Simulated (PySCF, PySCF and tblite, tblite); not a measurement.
# C4H7N: a scan of pyramidal angle, part 2 of 4

PySCF and tblite. Atoms count from 0. Earlier steps stand in the parts before.

## Step 10: Shieldings, coordinate held at -45.1: PBE0/pcSseg-1 in dichloromethane

The job: settings as JSON, then the geometry in Å.

```
{"job": {"kind": "nmr", "xc": "PBE0", "basis": "pcSseg-1", "solvent": "dichloromethane", "every": 1, "pop": false}, "charge": 0, "multiplicity": 1}
C      1.970816    -0.027536     0.004693
C      0.913145    -0.566026    -0.587264
N     -0.277173     0.098401    -0.823372
C     -0.944364     0.913161     0.147467
C     -1.561691    -0.337574    -0.357502
H      2.902449    -0.556912     0.075080
H      1.940430     0.968197     0.412545
H      0.945961    -1.560959    -1.014126
H     -0.561617     0.923197     1.162772
H     -1.309000     1.867557    -0.207314
H     -1.617978    -1.192176     0.308264
H     -2.362090    -0.280016    -1.083546
```

What it wrote:

```text
coarse grid: 9752 points
cycle   1  E = -210.9834820777  dE =  7.495e-01  |g| = 3.187e-01  |ddm| = 3.002e+00
cycle   2  E = -210.9831836249  dE =  2.985e-04  |g| = 3.257e-01  |ddm| = 5.255e-01
cycle   3  E = -211.0100880811  dE = -2.690e-02  |g| = 6.231e-02  |ddm| = 2.746e-01
cycle   4  E = -211.0108990965  dE = -8.110e-04  |g| = 2.743e-02  |ddm| = 6.724e-02
cycle   5  E = -211.0110723077  dE = -1.732e-04  |g| = 5.879e-03  |ddm| = 2.269e-02
cycle   6  E = -211.0110781283  dE = -5.821e-06  |g| = 2.447e-03  |ddm| = 5.066e-03
final grid: 93432 points
cycle   7  E = -211.0397232316  dE = -2.450e-05  |g| = 7.566e-03  |ddm| = 2.106e-02
cycle   8  E = -211.0397163162  dE =  6.915e-06  |g| = 9.640e-03  |ddm| = 1.313e-02
cycle   9  E = -211.0397366083  dE = -2.029e-05  |g| = 1.277e-03  |ddm| = 7.308e-03
cycle  10  E = -211.0397369675  dE = -3.592e-07  |g| = 2.062e-04  |ddm| = 9.233e-04
cycle  11  E = -211.0397369756  dE = -8.149e-09  |g| = 9.095e-05  |ddm| = 1.977e-04
cycle  12  E = -211.0397369776  dE = -1.958e-09  |g| = 1.366e-05  |ddm| = 6.821e-05
cycle  13  E = -211.0397369776  dE = -4.155e-11  |g| = 1.839e-06  |ddm| = 1.289e-05
converged SCF energy = -211.0397369776

GIAO shielding tensors (ppm)
atom      isotropic    diamagn.    paramagn.     s11        s22        s33       span
  0 C       89.870     255.901    -166.030     -9.890    111.563    167.939    177.830
  1 C       32.779     253.336    -220.557    -83.821     50.299    131.860    215.680
  2 N      202.216     324.325    -122.110    136.546    189.799    280.301    143.755
  3 C      158.966     252.618     -93.652    113.073    169.335    194.489     81.416
  4 C      161.476     253.789     -92.313    118.664    167.031    198.732     80.068
  5 H       27.195      29.809      -2.614     24.933     25.935     30.717      5.784
  6 H       27.147      32.368      -5.221     23.921     25.535     31.985      8.064
  7 H       24.954      30.727      -5.773     22.135     24.913     27.812      5.677
  8 H       29.993      31.853      -1.860     25.738     27.886     36.356     10.618
  9 H       29.592      30.135      -0.543     24.101     25.799     38.877     14.776
 10 H       30.006      31.329      -1.323     25.152     27.572     37.294     12.142
 11 H       29.746      29.909      -0.163     24.111     26.020     39.107     14.996
```

Wall time 14 s (1 thread of Arm Neoverse N1, shared host); peak memory 0.56 GiB.

In short: HOMO -6.23 eV, LUMO 0.67 eV; dipole 1.82 D.

## Step 11: Shieldings, coordinate held at -16.5: PBE0/pcSseg-1 in dichloromethane

The job: settings as JSON, then the geometry in Å.

```
{"job": {"kind": "nmr", "xc": "PBE0", "basis": "pcSseg-1", "solvent": "dichloromethane", "every": 1, "pop": false}, "charge": 0, "multiplicity": 1}
C      2.112639    -0.008017    -0.101604
C      0.993350    -0.602978    -0.508019
N     -0.247800    -0.075833    -0.407379
C     -1.032442     0.900685     0.233300
C     -1.627076    -0.341103    -0.358725
H      3.069946    -0.462298    -0.268050
H      2.096355     0.951382     0.384205
H      1.008095    -1.568601    -0.998887
H     -0.982281     0.985704     1.316248
H     -1.161200     1.849318    -0.278244
H     -1.992681    -1.112500     0.315831
H     -2.179825    -0.275449    -1.291223
```

What it wrote:

```text
coarse grid: 9752 points
cycle   1  E = -210.9663918842  dE =  8.217e-01  |g| = 3.441e-01  |ddm| = 3.019e+00
cycle   2  E = -210.9571556253  dE =  9.236e-03  |g| = 3.953e-01  |ddm| = 6.159e-01
cycle   3  E = -210.9980651743  dE = -4.091e-02  |g| = 6.991e-02  |ddm| = 3.490e-01
cycle   4  E = -210.9991184532  dE = -1.053e-03  |g| = 2.780e-02  |ddm| = 7.726e-02
cycle   5  E = -210.9992808857  dE = -1.624e-04  |g| = 7.003e-03  |ddm| = 2.164e-02
cycle   6  E = -210.9992908119  dE = -9.926e-06  |g| = 1.546e-03  |ddm| = 4.770e-03
final grid: 93432 points
cycle   7  E = -211.0278041378  dE = -2.509e-05  |g| = 6.933e-03  |ddm| = 1.965e-02
cycle   8  E = -211.0278001112  dE =  4.027e-06  |g| = 8.347e-03  |ddm| = 1.237e-02
cycle   9  E = -211.0278158337  dE = -1.572e-05  |g| = 1.302e-03  |ddm| = 6.740e-03
cycle  10  E = -211.0278161938  dE = -3.600e-07  |g| = 2.172e-04  |ddm| = 9.581e-04
cycle  11  E = -211.0278162027  dE = -8.971e-09  |g| = 9.194e-05  |ddm| = 1.983e-04
cycle  12  E = -211.0278162047  dE = -1.993e-09  |g| = 1.375e-05  |ddm| = 7.072e-05
cycle  13  E = -211.0278162048  dE = -4.371e-11  |g| = 1.587e-06  |ddm| = 1.189e-05
converged SCF energy = -211.0278162048

GIAO shielding tensors (ppm)
atom      isotropic    diamagn.    paramagn.     s11        s22        s33       span
  0 C      109.828     255.498    -145.669     26.744    133.326    169.416    142.672
  1 C       46.595     252.339    -205.744    -63.820     64.105    139.500    203.320
  2 N      194.079     328.278    -134.199    128.868    211.448    241.921    113.053
  3 C      165.723     251.627     -85.904    123.406    164.423    209.339     85.933
  4 C      163.577     252.441     -88.864    122.789    164.102    203.840     81.051
  5 H       28.046      29.823      -1.777     25.957     26.176     32.004      6.047
  6 H       27.776      32.661      -4.886     25.074     25.939     32.314      7.240
  7 H       24.831      30.409      -5.578     21.498     25.763     27.231      5.733
  8 H       29.573      30.698      -1.126     24.456     26.370     37.892     13.436
  9 H       29.469      29.911      -0.442     23.850     25.801     38.756     14.907
 10 H       29.386      30.294      -0.907     24.008     26.327     37.825     13.818
 11 H       29.304      29.519      -0.215     23.504     25.973     38.437     14.932
```

It took 13 s on 1 thread of Arm Neoverse N1, shared host; peak memory 0.56 GiB.

This run: HOMO -5.60 eV, LUMO 1.00 eV; dipole 2.37 D.

## Step 12: Shieldings, coordinate held at 16.5: PBE0/pcSseg-1 in dichloromethane

The job: settings as JSON, then the geometry in Å.

```
{"job": {"kind": "nmr", "xc": "PBE0", "basis": "pcSseg-1", "solvent": "dichloromethane", "every": 1, "pop": false}, "charge": 0, "multiplicity": 1}
C      2.118068     0.040061    -0.192533
C      0.994710    -0.628758    -0.442392
N     -0.248567    -0.226712    -0.094453
C     -1.036877     0.868578     0.303762
C     -1.623791    -0.338577    -0.362764
H      3.073746    -0.375286    -0.446767
H      2.107105     1.001681     0.288368
H      1.007005    -1.597194    -0.927349
H     -1.188770     1.011095     1.368993
H     -0.974969     1.795251    -0.261752
H     -2.190341    -1.050277     0.230455
H     -1.969154    -0.247503    -1.390542
```

What it wrote:

```text
coarse grid: 9752 points
cycle   1  E = -210.9662025881  dE =  8.215e-01  |g| = 3.439e-01  |ddm| = 3.020e+00
cycle   2  E = -210.9570309223  dE =  9.172e-03  |g| = 3.949e-01  |ddm| = 6.152e-01
cycle   3  E = -210.9978440126  dE = -4.081e-02  |g| = 6.998e-02  |ddm| = 3.484e-01
cycle   4  E = -210.9988994993  dE = -1.055e-03  |g| = 2.776e-02  |ddm| = 7.729e-02
cycle   5  E = -210.9990615048  dE = -1.620e-04  |g| = 6.981e-03  |ddm| = 2.160e-02
cycle   6  E = -210.9990713687  dE = -9.864e-06  |g| = 1.549e-03  |ddm| = 4.761e-03
final grid: 93432 points
cycle   7  E = -211.0278153519  dE = -2.566e-05  |g| = 6.862e-03  |ddm| = 2.032e-02
cycle   8  E = -211.0278112542  dE =  4.098e-06  |g| = 8.303e-03  |ddm| = 1.233e-02
cycle   9  E = -211.0278267825  dE = -1.553e-05  |g| = 1.311e-03  |ddm| = 6.707e-03
cycle  10  E = -211.0278271482  dE = -3.656e-07  |g| = 2.184e-04  |ddm| = 9.665e-04
cycle  11  E = -211.0278271573  dE = -9.140e-09  |g| = 9.197e-05  |ddm| = 2.029e-04
cycle  12  E = -211.0278271593  dE = -1.987e-09  |g| = 1.366e-05  |ddm| = 7.006e-05
cycle  13  E = -211.0278271593  dE = -4.422e-11  |g| = 1.424e-06  |ddm| = 1.211e-05
converged SCF energy = -211.0278271593

GIAO shielding tensors (ppm)
atom      isotropic    diamagn.    paramagn.     s11        s22        s33       span
  0 C      109.901     255.437    -145.537     26.747    133.411    169.543    142.796
  1 C       46.602     252.240    -205.638    -63.887     64.321    139.372    203.259
  2 N      194.114     328.411    -134.297    128.857    211.414    242.071    113.214
  3 C      165.639     251.469     -85.831    123.380    164.532    209.003     85.623
  4 C      163.693     252.350     -88.657    122.841    164.079    204.159     81.317
  5 H       28.045      29.789      -1.744     25.961     26.181     31.994      6.034
  6 H       27.786      32.649      -4.862     25.087     25.938     32.333      7.246
  7 H       24.843      30.429      -5.586     21.480     25.767     27.282      5.802
  8 H       29.469      30.244      -0.775     23.844     25.800     38.765     14.921
  9 H       29.553      30.276      -0.723     24.447     26.351     37.861     13.414
 10 H       29.319      29.847      -0.528     23.516     25.980     38.460     14.944
 11 H       29.396      29.911      -0.515     24.009     26.343     37.834     13.825
```

It took 14 s on 1 thread of Arm Neoverse N1, shared host; peak memory 0.56 GiB.

Key values: HOMO -5.61 eV, LUMO 1.00 eV; dipole 2.37 D.

## Step 13: Shieldings, coordinate held at 45.1: PBE0/pcSseg-1 in dichloromethane

The job: settings as JSON, then the geometry in Å.

```
{"job": {"kind": "nmr", "xc": "PBE0", "basis": "pcSseg-1", "solvent": "dichloromethane", "every": 1, "pop": false}, "charge": 0, "multiplicity": 1}
C      1.976807     0.117344    -0.271420
C      0.915517    -0.672808    -0.362301
N     -0.285745    -0.461946     0.291181
C     -0.950496     0.804558     0.366891
C     -1.556534    -0.336032    -0.362711
H      2.914002    -0.152604    -0.721179
H      1.946729     1.042667     0.277861
H      0.952880    -1.612774    -0.899607
H     -1.333055     1.076455     1.341800
H     -0.555333     1.633393    -0.211320
H     -2.369988    -0.887106     0.091381
H     -1.587576    -0.298241    -1.446731
```

What it wrote:

```text
coarse grid: 9752 points
cycle   1  E = -210.9833324684  dE =  7.476e-01  |g| = 3.185e-01  |ddm| = 3.002e+00
cycle   2  E = -210.9830450005  dE =  2.875e-04  |g| = 3.254e-01  |ddm| = 5.244e-01
cycle   3  E = -211.0099006915  dE = -2.686e-02  |g| = 6.240e-02  |ddm| = 2.742e-01
cycle   4  E = -211.0107142966  dE = -8.136e-04  |g| = 2.744e-02  |ddm| = 6.737e-02
cycle   5  E = -211.0108876667  dE = -1.734e-04  |g| = 5.866e-03  |ddm| = 2.271e-02
cycle   6  E = -211.0108934598  dE = -5.793e-06  |g| = 2.444e-03  |ddm| = 5.053e-03
final grid: 93432 points
cycle   7  E = -211.0397870673  dE = -2.821e-05  |g| = 7.472e-03  |ddm| = 2.198e-02
cycle   8  E = -211.0397810194  dE =  6.048e-06  |g| = 9.345e-03  |ddm| = 1.292e-02
cycle   9  E = -211.0398001965  dE = -1.918e-05  |g| = 1.255e-03  |ddm| = 7.120e-03
cycle  10  E = -211.0398005388  dE = -3.424e-07  |g| = 2.137e-04  |ddm| = 9.107e-04
cycle  11  E = -211.0398005475  dE = -8.668e-09  |g| = 9.415e-05  |ddm| = 2.037e-04
cycle  12  E = -211.0398005496  dE = -2.108e-09  |g| = 1.508e-05  |ddm| = 7.234e-05
cycle  13  E = -211.0398005497  dE = -5.133e-11  |g| = 1.733e-06  |ddm| = 1.324e-05
converged SCF energy = -211.0398005497

GIAO shielding tensors (ppm)
atom      isotropic    diamagn.    paramagn.     s11        s22        s33       span
  0 C       90.126     255.787    -165.662     -9.340    111.545    168.171    177.511
  1 C       32.917     252.977    -220.060    -83.667     50.544    131.873    215.540
  2 N      202.212     323.839    -121.626    136.977    189.766    279.894    142.916
  3 C      159.173     252.445     -93.272    113.594    169.314    194.612     81.018
  4 C      161.355     253.743     -92.388    118.483    166.938    198.643     80.161
  5 H       27.202      29.664      -2.462     24.963     25.925     30.718      5.755
  6 H       27.164      32.408      -5.244     23.963     25.536     31.994      8.031
  7 H       24.956      30.638      -5.682     22.108     24.925     27.835      5.727
  8 H       29.593      30.355      -0.763     24.069     25.802     38.907     14.838
  9 H       29.966      31.534      -1.568     25.706     27.837     36.355     10.648
 10 H       29.733      30.106      -0.372     24.111     26.006     39.084     14.973
 11 H       30.014      30.995      -0.982     25.153     27.585     37.304     12.151
```

Run time: 14 s. Hardware: 1 thread of Arm Neoverse N1, shared host; peak memory 0.62 GiB.

Key values: HOMO -6.23 eV, LUMO 0.67 eV; dipole 1.81 D.

## Step 14: Couplings, coordinate held at -52.7: B3LYP/pcJ-1+6-31G*

The job: settings as JSON, then the geometry in Å.

```
{"job": {"kind": "j", "xc": "B3LYP", "basis": {"default": "6-31G*", "H": "pcJ-1", "N": "pcJ-1"}, "nuclei": ["H", "N"], "every": 1, "pop": false}, "charge": 0, "multiplicity": 1}
C      1.904393    -0.023830     0.032320
C      0.856035    -0.534397    -0.593047
N     -0.287818     0.194446    -0.982606
C     -0.906885     0.902149     0.129550
C     -1.499959    -0.337047    -0.369008
H      2.773886    -0.620136     0.240629
H      1.932580     1.005078     0.348555
H      0.856065    -1.559829    -0.943177
H     -0.394677     0.892785     1.084039
H     -1.372975     1.845904    -0.122134
H     -1.419894    -1.240221     0.224178
H     -2.387382    -0.285978    -0.986990
```

What it wrote:

```text
coarse grid: 9752 points
cycle   1  E = -211.3074708337  dE =  6.848e-01  |g| = 3.740e-01  |ddm| = 2.906e+00
cycle   2  E = -211.3025517328  dE =  4.919e-03  |g| = 3.961e-01  |ddm| = 7.367e-01
cycle   3  E = -211.3440148485  dE = -4.146e-02  |g| = 8.147e-02  |ddm| = 4.030e-01
cycle   4  E = -211.3454363187  dE = -1.421e-03  |g| = 3.811e-02  |ddm| = 1.018e-01
cycle   5  E = -211.3457950035  dE = -3.587e-04  |g| = 8.834e-03  |ddm| = 3.578e-02
cycle   6  E = -211.3458071786  dE = -1.218e-05  |g| = 4.249e-03  |ddm| = 7.994e-03
cycle   7  E = -211.3458107307  dE = -3.552e-06  |g| = 3.413e-04  |ddm| = 2.949e-03
final grid: 93432 points
cycle   8  E = -211.3214171810  dE = -3.910e-05  |g| = 6.113e-03  |ddm| = 1.957e-02
cycle   9  E = -211.3214153044  dE =  1.877e-06  |g| = 6.707e-03  |ddm| = 1.166e-02
cycle  10  E = -211.3214270794  dE = -1.177e-05  |g| = 7.704e-04  |ddm| = 6.275e-03
cycle  11  E = -211.3214271775  dE = -9.803e-08  |g| = 4.103e-04  |ddm| = 8.963e-04
cycle  12  E = -211.3214272173  dE = -3.986e-08  |g| = 7.414e-05  |ddm| = 3.652e-04
cycle  13  E = -211.3214272186  dE = -1.247e-09  |g| = 1.932e-05  |ddm| = 7.827e-05
cycle  14  E = -211.3214272187  dE = -9.305e-11  |g| = 2.927e-06  |ddm| = 1.923e-05
converged SCF energy = -211.3214272187

Indirect spin-spin couplings (Hz)
  i      j    bonds     total        FC       PSO       DSO        SD
  2 N    5 H    3     -3.791    -3.906    -0.006     0.204    -0.082
  2 N    6 H    3     -1.845    -2.046     0.138     0.001     0.062
  2 N    7 H    2     -6.653    -6.917     0.161     0.078     0.025
  2 N    8 H    2      0.339     0.472    -0.320     0.142     0.045
  2 N    9 H    2     -5.748    -5.615    -0.296     0.104     0.059
  2 N   10 H    2      0.096     0.226    -0.335     0.150     0.055
  2 N   11 H    2     -6.853    -6.723    -0.296     0.105     0.061
  5 H    6 H    2     -2.193    -1.498     2.853    -3.547         -
  5 H    7 H    3      8.857     9.377     0.153    -0.672         -
  5 H    8 H    5     -0.246     0.068     0.511    -0.824         -
  5 H    9 H    5     -0.345     0.156     1.044    -1.546         -
  5 H   11 H    5      0.558     0.995     1.076    -1.512         -
  6 H    7 H    3     14.366    15.969     1.720    -3.324         -
  6 H    8 H    5      0.441    -0.095    -1.296     1.832         -
  6 H   10 H    5     -0.171     0.163     0.704    -1.038         -
  6 H   11 H    5      0.153     0.532     1.118    -1.497         -
  7 H    8 H    4     -1.209    -0.730     1.064    -1.543         -
  7 H    9 H    4      0.282     0.816     1.738    -2.273         -
  7 H   11 H    4     -0.233     0.061     0.888    -1.182         -
  8 H    9 H    2     -1.026    -0.251     2.145    -2.920         -
  8 H   10 H    3      7.771     7.906     0.240    -0.374         -
  8 H   11 H    3      3.384     4.328     2.022    -2.965         -
  9 H   10 H    3      3.409     4.361     2.028    -2.979         -
  9 H   11 H    3      6.265     6.423     0.369    -0.527         -
 10 H   11 H    2     -0.571     0.204     2.198    -2.972         -
```

It took 21 s on 1 thread of Arm Neoverse N1, shared host; peak memory 0.75 GiB.

This run: HOMO -6.06 eV, LUMO 0.68 eV; dipole 1.52 D.

## Step 15: Couplings, coordinate held at 0: B3LYP/pcJ-1+6-31G*

The job: settings as JSON, then the geometry in Å.

```
{"job": {"kind": "j", "xc": "B3LYP", "basis": {"default": "6-31G*", "H": "pcJ-1", "N": "pcJ-1"}, "nuclei": ["H", "N"], "every": 1, "pop": false}, "charge": 0, "multiplicity": 1}
C      2.127283     0.013755    -0.147033
C      1.000404    -0.614852    -0.475550
N     -0.245416    -0.148321    -0.249691
C     -1.042277     0.886435     0.268381
C     -1.630746    -0.340801    -0.359451
H      3.083143    -0.423868    -0.359350
H      2.117306     0.973100     0.338595
H      1.010816    -1.580995    -0.965337
H     -1.097710     0.999414     1.348004
H     -1.080887     1.826875    -0.275517
H     -2.099158    -1.085899     0.279761
H     -2.083889    -0.262367    -1.344839
```

What it wrote:

```text
coarse grid: 9752 points
cycle   1  E = -211.2863569164  dE =  8.006e-01  |g| = 4.117e-01  |ddm| = 2.998e+00
cycle   2  E = -211.2558354222  dE =  3.052e-02  |g| = 5.203e-01  |ddm| = 9.708e-01
cycle   3  E = -211.3319407312  dE = -7.611e-02  |g| = 1.084e-01  |ddm| = 5.960e-01
cycle   4  E = -211.3348115380  dE = -2.871e-03  |g| = 3.720e-02  |ddm| = 1.322e-01
cycle   5  E = -211.3350889454  dE = -2.774e-04  |g| = 1.370e-02  |ddm| = 3.422e-02
cycle   6  E = -211.3351273540  dE = -3.841e-05  |g| = 1.738e-03  |ddm| = 9.627e-03
cycle   7  E = -211.3351278865  dE = -5.325e-07  |g| = 3.743e-04  |ddm| = 1.275e-03
final grid: 93432 points
cycle   8  E = -211.3100866147  dE = -3.369e-05  |g| = 5.835e-03  |ddm| = 2.020e-02
cycle   9  E = -211.3100834244  dE =  3.190e-06  |g| = 6.961e-03  |ddm| = 1.236e-02
cycle  10  E = -211.3100953370  dE = -1.191e-05  |g| = 1.416e-03  |ddm| = 7.024e-03
cycle  11  E = -211.3100957477  dE = -4.107e-07  |g| = 3.196e-04  |ddm| = 1.264e-03
cycle  12  E = -211.3100957687  dE = -2.092e-08  |g| = 1.269e-04  |ddm| = 3.371e-04
cycle  13  E = -211.3100957726  dE = -3.933e-09  |g| = 1.177e-05  |ddm| = 1.080e-04
cycle  14  E = -211.3100957726  dE = -3.121e-11  |g| = 1.558e-06  |ddm| = 1.217e-05
converged SCF energy = -211.3100957726

Indirect spin-spin couplings (Hz)
  i      j    bonds     total        FC       PSO       DSO        SD
  2 N    5 H    3     -9.136    -9.235    -0.011     0.194    -0.084
  2 N    6 H    3     -4.426    -4.611     0.185    -0.022     0.021
  2 N    7 H    2     -5.261    -5.657     0.309     0.058     0.029
  2 N    8 H    2      0.034     0.129    -0.248     0.121     0.032
  2 N    9 H    2      0.039     0.133    -0.247     0.121     0.031
  2 N   10 H    2     -0.097    -0.006    -0.242     0.125     0.026
  2 N   11 H    2     -0.091    -0.001    -0.241     0.125     0.026
  5 H    6 H    2     -2.096    -1.476     3.029    -3.649         -
  5 H    7 H    3      9.470     9.964     0.215    -0.710         -
  5 H    8 H    5     -1.437    -1.043     0.795    -1.189         -
  5 H    9 H    5     -1.434    -1.040     0.795    -1.189         -
  5 H   10 H    5     -1.483    -1.132     0.849    -1.200         -
  5 H   11 H    5     -1.482    -1.132     0.849    -1.200         -
  6 H    7 H    3     14.185    15.735     1.800    -3.349         -
  6 H    8 H    5     -0.909    -0.989    -0.263     0.343         -
  6 H    9 H    5     -0.904    -0.986    -0.268     0.350         -
  6 H   10 H    5     -1.282    -0.975     0.871    -1.179         -
  6 H   11 H    5     -1.280    -0.972     0.871    -1.178         -
  7 H    8 H    4     -0.569    -0.117     1.407    -1.859         -
  7 H    9 H    4     -0.567    -0.114     1.408    -1.860         -
  7 H   10 H    4      0.282     0.405     0.431    -0.554         -
  7 H   11 H    4      0.278     0.401     0.430    -0.553         -
  8 H    9 H    2      2.194     2.968     2.172    -2.946         -
  8 H   10 H    3      3.402     3.576     0.327    -0.501         -
  8 H   11 H    3      0.293     1.165     2.038    -2.910         -
  9 H   10 H    3      0.286     1.157     2.037    -2.909         -
  9 H   11 H    3      3.391     3.569     0.336    -0.514         -
 10 H   11 H    2      3.274     4.052     2.187    -2.965         -
```

Wall time 21 s (1 thread of Arm Neoverse N1, shared host); peak memory 0.75 GiB.

Key values: HOMO -5.00 eV, LUMO 1.26 eV; dipole 1.69 D.

(Part 2 of 4 ends here.)
